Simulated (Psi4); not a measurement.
# BNH6 (SMILES [BH3-][NH3+]) at BHLYP/def2-TZVP

Aim: the energy change on altering one bond length of BNH6 at BHLYP/def2-TZVP, from 2 runs. Input form: a Python script.

Program for the calculation: Psi4 1.11.

1 further run of the same task is left out (set aside as unsound or not needed).

## Step 1: The system as given

BNH6 has 8 atoms, charge 0, and is taken as a singlet. SMILES: `[BH3-][NH3+]`. The shape is that of a PBE0-D4/def2-TZVP optimisation.

Bond lengths: B1–N2 1.639 Å, B1–H3 1.212 Å, B1–H4 1.212 Å, B1–H5 1.212 Å, N2–H6 1.015 Å, N2–H7 1.015 Å, N2–H8 1.015 Å. Some angles: B1–N2–H6 110.9°, B1–N2–H7 110.9°, B1–N2–H8 110.9°, N2–B1–H3 105.3°, N2–B1–H4 105.3°, N2–B1–H5 105.3°, H6–N2–H7 108.0°, H6–N2–H8 108.0°, H7–N2–H8 108.0°, H3–B1–H4 113.3°.

## Step 2: Energy and forces at BHLYP/def2-TZVP

The input, job.py:

```python
import psi4

psi4.set_memory(1600000000)
psi4.set_num_threads(1)
psi4.set_output_file('run.log', False)

m = psi4.geometry("""
B     -0.36150461     0.47394331    -1.46529364
N      0.39022844    -0.48206913     1.38271261
H     -0.14777658    -1.37647651    -2.79868439
H     -2.51824903     1.22775506    -1.29861979
H      1.14215047     2.12896545    -1.96229161
H      0.26607344     0.95809115     2.64315993
H      2.18565724    -1.15518958     1.42731014
H     -0.78234662    -1.88311208     1.96626003
units au
symmetry c1
""")

psi4.set_options({
    'basis': 'def2-TZVP',
    'reference': 'rks',
    'puream': True,
    'e_convergence': 1e-09,
    'd_convergence': 1e-08,
    'scf_type': 'pk',
    'dft_radial_points': 99,
    'dft_spherical_points': 590,
})

result, w = psi4.gradient('BHHLYP', molecule=m, return_wfn=True)
psi4.oeprop(w, 'WIBERG_LOWDIN_INDICES', 'LOWDIN_CHARGES', 'MULLIKEN_CHARGES', title='BHHLYP')
print('gradient / Eh bohr^-1')
print(result.np.round(6))
print(f'energy = {w.energy():.10f} Eh')
```

Run with:

```sh
$ python job.py
```

run.log, shortened:

```text
[...]
  Running in c1 symmetry.
[...]
  Nuclear repulsion =   40.754562780604559
[...]
  Multiplicity = 1
[...]
  Nalpha       = 9
  Nbeta        = 9
[...]
    Number of basis functions: 98
[...]
   @RKS iter   1:   -82.99639483916852   -4.04353e-01   6.31240e-03 DIIS/ADIIS
[...]
   @RKS iter   9:   -83.19244573174259   -3.03544e-11   7.65213e-09 DIIS
[...]
    Orbital Energies [Eh]
    ---------------------
    Doubly Occupied:
       1A    -14.876903     2A     -7.004244     3A     -1.073853
       4A     -0.628476     5A     -0.628443     6A     -0.597869
       7A     -0.424403     8A     -0.335661     9A     -0.335645
[...]
  @RKS Final Energy:   -83.19244573174259
   => Energetics <=
    Nuclear Repulsion Energy =             40.7545627806045587
    One-Electron Energy =                -191.1499361043663043
    Two-Electron Energy =                  74.0648210546476378
    DFT Exchange-Correlation Energy =      -6.8618934626284727
    Empirical Dispersion Energy =           0.0000000000000000
    VV10 Nonlocal Energy =                  0.0000000000000000
    Total Energy =                        -83.1924457317425947
[...]
 Multipole Moments:
 ------------------------------------------------------------------------------------
     Multipole            Electronic (a.u.)      Nuclear  (a.u.)        Total (a.u.)
 ------------------------------------------------------------------------------------
 L = 1.  Multiply by 2.5417464519 to convert [e a0] to [Debye]
 Dipole X            :          0.3970349            0.1242860            0.5213209
 Dipole Y            :         -0.5047384           -0.1581129           -0.6628513
 Dipole Z            :          1.5038255            0.4708985            1.9747240
 Magnitude           :                                                    2.1472500
[...]
  -Total Gradient:
     Atom            X                  Y                   Z
    ------   -----------------  -----------------  -----------------
       1        0.001221082468    -0.001513189123     0.004561488368
       2       -0.002123705436     0.002678295285    -0.007875983827
       3        0.000336996019    -0.003165318384    -0.002434591240
       4       -0.003765751840     0.001341111653     0.000166729321
       5        0.002555480985     0.002892331515    -0.000973846493
       6       -0.000471260016     0.005299081494     0.004482627672
       7        0.006567020629    -0.002437974235     0.000055413647
       8       -0.004319862014    -0.005094450051     0.002018184803
[...]
  Mulliken Charges: (a.u.)
   Center  Symbol    Alpha    Beta     Spin     Total
       1     B     2.60813  2.60813  0.00000 -0.21627
       2     N     3.72158  3.72158  0.00000 -0.44317
       3     H     0.53016  0.53016  0.00000 -0.06032
       4     H     0.53016  0.53016  0.00000 -0.06032
       5     H     0.53015  0.53015  0.00000 -0.06031
       6     H     0.35994  0.35994  0.00000  0.28013
       7     H     0.35994  0.35994  0.00000  0.28013
       8     H     0.35993  0.35993  0.00000  0.28013
   Total alpha =  9.00000, Total beta =  9.00000, Total charge = -0.00000
[...]
```

On the terminal:

```text
gradient / Eh bohr^-1
[[ 1.221e-03 -1.513e-03  4.561e-03]
 [-2.124e-03  2.678e-03 -7.876e-03]
 [ 3.370e-04 -3.165e-03 -2.435e-03]
 [-3.766e-03  1.341e-03  1.670e-04]
 [ 2.555e-03  2.892e-03 -9.740e-04]
 [-4.710e-04  5.299e-03  4.483e-03]
 [ 6.567e-03 -2.438e-03  5.500e-05]
 [-4.320e-03 -5.094e-03  2.018e-03]]
energy = -83.1924457317 Eh
```

Wall time 21 s (1 thread of Intel Xeon Platinum 8488C (Sapphire Rapids), shared host); peak memory 0.81 GiB.

## Step 3: The distorted shape at the same level

The input, run.py:

```python
import psi4

psi4.set_memory('1600 MB')
psi4.set_num_threads(1)
psi4.set_output_file('run.log', False)

m = psi4.geometry("""
0 1
B     -0.46836106     1.39909086    -0.79864361
N      0.28337199     0.44307842     2.04936263
H     -0.14777658    -1.37647651    -2.79868439
H     -2.62510549     2.15290261    -0.63196977
H      1.03529402     3.05411300    -1.29564158
H      0.15921698     1.88323869     3.30980995
H      2.07880078    -0.23004203     2.09396017
H     -0.88920307    -0.95796453     2.63291006
units bohr
symmetry c1
""")

psi4.set_options(dict(puream=True, e_convergence=1e-09, d_convergence=1e-08, scf_type='pk', dft_radial_points=99, dft_spherical_points=590))

E, wfn = psi4.gradient('bhhlyp/def2-TZVP', return_wfn=True)
psi4.oeprop(wfn, 'LOWDIN_CHARGES', 'MAYER_INDICES', 'QUADRUPOLE')
print('gradient / Eh bohr^-1')
print(E.np.round(6))
print(f'energy = {wfn.energy():.10f} Eh')
```

Run with:

```sh
$ python run.py
```

run.log, shortened:

```text
[...]
  Running in c1 symmetry.
[...]
  Nuclear repulsion =   39.567705259859721
[...]
  Multiplicity = 1
[...]
  Nalpha       = 9
  Nbeta        = 9
[...]
    Number of basis functions: 98
[...]
   @RKS iter   1:   -82.94253209001248   -4.74939e-01   6.13770e-03 DIIS/ADIIS
[...]
   @RKS iter  10:   -83.12914509723225   -4.59011e-12   4.48243e-09 DIIS
[...]
    Orbital Energies [Eh]
    ---------------------
    Doubly Occupied:
       1A    -14.893013     2A     -7.068406     3A     -1.088954
       4A     -0.642419     5A     -0.642212     6A     -0.606324
       7A     -0.433858     8A     -0.359268     9A     -0.277609
[...]
  @RKS Final Energy:   -83.12914509723225
   => Energetics <=
    Nuclear Repulsion Energy =             39.5677052598597214
    One-Electron Energy =                -188.4807269333343811
    Two-Electron Energy =                  72.5831912324753148
    DFT Exchange-Correlation Energy =      -6.7993146562329168
    Empirical Dispersion Energy =           0.0000000000000000
    VV10 Nonlocal Energy =                  0.0000000000000000
    Total Energy =                        -83.1291450972322536
[...]
  -Total Gradient:
     Atom            X                  Y                   Z
    ------   -----------------  -----------------  -----------------
       1       -0.002765282245     0.028653985951     0.023525992480
       2       -0.001719901405     0.008308167677     0.001979422857
       3        0.005602589339    -0.053683151212    -0.041979159864
       4       -0.006337359150     0.008682994372     0.005160894951
       5        0.003036299617     0.010984967325     0.003466835812
       6        0.000124384828     0.003154529275     0.004872144847
       7        0.006372296677    -0.001747627896     0.000523832079
       8       -0.004313117815    -0.004353978961     0.002449398856
[...]
```

On the terminal:

```text
gradient / Eh bohr^-1
[[-0.002765  0.028654  0.023526]
 [-0.00172   0.008308  0.001979]
 [ 0.005603 -0.053683 -0.041979]
 [-0.006337  0.008683  0.005161]
 [ 0.003036  0.010985  0.003467]
 [ 0.000124  0.003155  0.004872]
 [ 0.006372 -0.001748  0.000524]
 [-0.004313 -0.004354  0.002449]]
energy = -83.1291450972 Eh
```

Wall time 22 s (1 thread of Intel Xeon Platinum 8488C (Sapphire Rapids), shared host); peak memory 0.81 GiB.

## Step 4: Summary of results

At BHLYP/def2-TZVP:

| quantity | value |
| --- | --- |
| first shape: total energy | -83.19245 Eh |
| first shape: dipole moment | 5.46 D |
| first shape: HOMO energy | -9.13 eV |
| first shape: LUMO energy | 0.57 eV |
| first shape: HOMO–LUMO gap | 9.70 eV |
| first shape: largest force on an atom | 0.441 eV/Å |
| distorted shape: total energy | -83.12915 Eh |
| distorted shape: dipole moment | 6.19 D |
| distorted shape: HOMO energy | -7.55 eV |
| distorted shape: LUMO energy | 0.39 eV |
| distorted shape: HOMO–LUMO gap | 7.94 eV |
| distorted shape: largest force on an atom | 3.516 eV/Å |
| energy change with the B1–H3 bond stretched from 1.212 to 1.818 Å | 1.722 eV |

In words: With the B1–H3 bond stretched from 1.212 to 1.818 Å the energy rises by 1.72 eV (40 kcal/mol). The first shape isn't relaxed at this level, so the change isn't measured from a minimum. The largest force (first shape) is 0.44 eV/Å: the shape isn't a stationary point for this species at this level.
